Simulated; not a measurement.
**One shape, several levels: AlO (oxoaluminum)**

Aim: a comparison of 3 runs (UB2PLYP/6-31G, UBLYP/3-21G, UBCCD(T)/6-31G) of AlO (oxoaluminum). 

The results are computed with an electronic-structure code.

74 further runs of the same task are left out: 3 that didn't finish, 71 set aside as unsound or not needed.

## (1) The system as given

The species is AlO (2 atoms), meant as a doublet with charge 0. SMILES: `[O]=[Al]`. The Al2–O1 distance was set to 3.925 Å, away from the relaxed value.

## (2) The energy at UB2PLYP/6-31G (run 1)

File molecule.yaml:

```yaml
crystal:
  periodic: [false, false, false]
  atoms:
    - {symbol: O, position_ang: [0.000000, 0.000000, -2.355050]}
    - {symbol: Al, position_ang: [0.000000, 0.000000, 1.570050]}
basis:
  gaussian: {orbitals: 6-31G}
magnetization: {spin_polarized: true, initial_magnetization: 1}
hamiltonian: {xc: {name: B2PLYP}}
correlation: {frozen_orbitals: {Al: 5, O: 1}}
accuracy: high
```

Run with:

```console
$ dft run molecule.yaml --threads 1 --pin off --max-ram 2610MiB --events-out events.jsonl --progress --plain --runs-dir runs
```

Log:

```text
Warning: RAYON_NUM_THREADS=1 ignored (pool sized by the plan → 1); use --threads N
Functional definition: B2PLYP
  name "B2PLYP"
  parameter a = 0.53
  parameter c = 0.27
  exchange = (1 - a)*b88_x + a*exact_x
  correlation = (1 - c)*lyp_c + c*(mp2_os + mp2_ss)
373 factors; integrals over basis functions are off by at most 3.6e-9 eV
mean field evaluation 1: about -8612.5473 eV, gradient 4.9e1 eV
mean field evaluation 2: about -8612.5544 eV, gradient 4.9e1 eV
mean field evaluation 4: about -8627.1216 eV, gradient 1.4e1 eV
mean field evaluation 8: about -8625.8763 eV, gradient 2.5e1 eV
mean field evaluation 16: about -8629.9028 eV, gradient 6.4e0 eV
mean field evaluation 32: about -8631.2645 eV, gradient 7.1e-4 eV
mean field evaluation 64: about -8628.9007 eV, gradient 4.0e0 eV
mean field evaluation 96: about -8631.2239 eV, gradient 2.9e-1 eV
mean field evaluation 128: about -8631.1910 eV, gradient 4.5e-1 eV
mean field evaluation 160: about -8579.6444 eV, gradient 4.7e1 eV
mean field -8631.26454301 eV, -317.1931214744 hartree, gradient 1.7e-8 eV, S^2 1.634911; 9 other end points of the search recorded, 0 dependent functions left out
6 core orbitals not correlated: weight in the atoms' cores, before any rotation towards them, 1.000 or more for the frozen orbitals, at most 0.000 for the correlated occupied ones
reference -8631.26456092 eV, -317.1931221327 hartree; 5, 4 occupied and 11, 12 virtual orbitals, 373 factors
second order -2.54980279 eV of doubles, -0.00000000 eV of singles
Total energy: -8631.95300768 eV, -317.2184220843 hartree
```

Wall time 2.7 s (1 thread of AMD EPYC 9R45 (Zen 5), shared host); peak memory 0.13 GiB.

## (3) A single-point energy at UBLYP/3-21G (run 2)

File job.yaml:

```yaml
crystal:
  periodic: [false, false, false]
  atoms:
    - {symbol: O, position_ang: [0.000000, 0.000000, -2.355050]}
    - {symbol: Al, position_ang: [0.000000, 0.000000, 1.570050]}
basis:
  gaussian:
    orbitals: 3-21G.json
magnetization:
  spin_polarized: true
  initial_magnetization: 1
hamiltonian:
  xc: {name: BLYP}
accuracy: high
```

The basis set 3-21G is read from a file made from the Basis Set Exchange's data (not shown).

Run with:

```console
$ dft run job.yaml --threads 1 --pin off --max-ram 2610MiB --events-out events.jsonl --progress --plain --runs-dir runs
```

Log:

```text
Warning: RAYON_NUM_THREADS=1 ignored (pool sized by the plan → 1); use --threads N
Functional definition: BLYP
  name "BLYP"
  parameter beta = 0.0042
  parameter a = 0.04918
  parameter b = 0.132
  parameter c = 0.2533
  parameter d = 0.349
  exchange = b88_x(beta = beta)
  correlation = lyp_c(a = a, b = b, c = c, d = d)
376 factors; integrals over basis functions are off by at most 6.1e-9 eV
mean field evaluation 1: about -8565.7864 eV, gradient 6.1e1 eV
mean field evaluation 2: about -8134.4918 eV, gradient 6.3e1 eV
mean field evaluation 4: about -8490.0986 eV, gradient 1.5e2 eV
mean field evaluation 8: about -8589.5730 eV, gradient 2.6e0 eV
mean field evaluation 16: about -8590.3527 eV, gradient 1.8e0 eV
mean field evaluation 32: about -8296.4035 eV, gradient 1.1e2 eV
mean field evaluation 64: about -8590.1326 eV, gradient 8.1e-8 eV
mean field evaluation 96: about -8590.4770 eV, gradient 3.8e-6 eV
mean field evaluation 128: about -8590.4765 eV, gradient 1.0e-1 eV
mean field evaluation 160: about -8590.4717 eV, gradient 1.6e-1 eV
mean field evaluation 192: about -8590.1595 eV, gradient 4.8e-1 eV
mean field evaluation 224: about -8590.1234 eV, gradient 3.9e0 eV
mean field evaluation 256: about -8589.9682 eV, gradient 1.8e0 eV
mean field evaluation 288: about -8590.1436 eV, gradient 2.1e0 eV
mean field evaluation 320: about -8587.2180 eV, gradient 1.6e1 eV
mean field evaluation 352: about -8589.8484 eV, gradient 5.0e0 eV
mean field evaluation 384: about -8590.2748 eV, gradient 3.0e-2 eV
mean field evaluation 416: about -8590.4186 eV, gradient 2.9e-1 eV
mean field -8590.47701257 eV, -315.6942073776 hartree, gradient 3.0e-8 eV, S^2 1.346749; 26 other end points of the search recorded, 0 dependent functions left out
reference -8590.47704918 eV, -315.6942087228 hartree; 11, 10 occupied and 11, 12 virtual orbitals, 376 factors
Total energy: -8590.47704918 eV, -315.6942087228 hartree
```

Run time: 5.4 s. Hardware: 1 thread of AMD EPYC 9R45 (Zen 5), shared host.

## (4) A single-point energy at UBCCD(T)/6-31G (run 3)

File run.yaml:

```yaml
crystal:
  periodic: [false, false, false]
  atoms:
    - {symbol: O, position_ang: [0.000000, 0.000000, -2.355050]}
    - {symbol: Al, position_ang: [0.000000, 0.000000, 1.570050]}
basis:
  gaussian:
    orbitals: 6-31G
magnetization:
  spin_polarized: true
  initial_magnetization: 1
correlation:
  method: bccd_t
  frozen_orbitals: {Al: 5, O: 1}
accuracy: high
scf:
  omitted_lower_state_checks: [cluster_reference, increment]
```

Run with:

```console
$ dft run run.yaml --threads 1 --pin off --max-ram 2610MiB --events-out events.jsonl --progress --plain --runs-dir runs
```

Log:

```text
Warning: RAYON_NUM_THREADS=1 ignored (pool sized by the plan → 1); use --threads N
[... 26 lines left out ...]
6 core orbitals not correlated: weight in the atoms' cores, before any rotation towards them, 1.000 or more for the frozen orbitals, at most 0.000 for the correlated occupied ones
[... 65 lines left out ...]
Total energy: -8618.50919206 eV, -316.7243709727 hartree
Checks for a lower state left out: cluster_reference, increment
```

It took 0.8 s on 1 thread of AMD EPYC 9R45 (Zen 5), shared host.

## (5) Overview of the runs

| run | level | frozen core orbitals | energy (Eh) | ⟨S²⟩ | wall time |
| --- | --- | --- | --- | --- | --- |
| 1 | UB2PLYP/6-31G | 6 | -317.218422 | 1.635 | 2.7 s |
| 2 | UBLYP/3-21G | – | -315.694209 | 1.347 | 5.4 s |
| 3 | UBCCD(T)/6-31G | 6 | -316.724371 | 1.753 | 0.8 s |

## (6) Outcome

| quantity | value |
| --- | --- |
| run 3: total energy | -316.72437 Eh |
| run 3: correlation energy (6 core orbitals frozen) | -88.6 mEh |
| run 3: (T) correction | -0.73 mEh |
| run 3: ⟨S²⟩ of the reference determinant | 1.753 |

**Reading.** Totals of different functionals can't be ranked against each other. Spin contamination of the reference: run 3 ⟨S²⟩ = 1.75, run 1 ⟨S²⟩ = 1.63, run 2 ⟨S²⟩ = 1.35. Where it is this large, the reference is a mixture of spin states, and values that rest on it are in doubt. All runs together took 8.9 s, the longest 5.4 s.
